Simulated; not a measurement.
Species: CF₂ (charge 0, triplet). This is an excited triplet: at this geometry the singlet lies 2.05 eV lower at RI-MP2/CBS(aug-cc-pVTZ,aug-cc-pVQZ)+[CCSD(T)-MP2]/aug-cc-pVTZ. SMILES: F[C]F
Geometry: optimised at B3LYP-D3(BJ)/def2-TZVP.

Parts of the frozen-core correlation energy in cc-pVDZ (hartree). Frozen orbitals: 3; correlated occupied orbitals by spin: 10 and 8; virtual: 29 and 31. Open shells are spin-unrestricted. Spin-orbit coupling is left out. Non-relativistic.

```json
[
 {"term": "reference (HF)", "value": "-236.62136"},
 {"term": "MP2 opposite-spin", "value": "-0.32458"},
 {"term": "MP2 same-spin", "value": "-0.12832"},
 {"term": "CCSD correlation", "value": "-0.46539"},
 {"term": "(T)", "value": "-0.00917"},
 {"term": "CCSDT minus CCSD(T)", "value": "-0.00076"},
 {"term": "T1 diagnostic", "value": "0.018"},
 {"term": "largest doubles amplitude", "value": "0.026"},
 {"term": "<S^2> of the reference", "value": "2.007"}
]
```
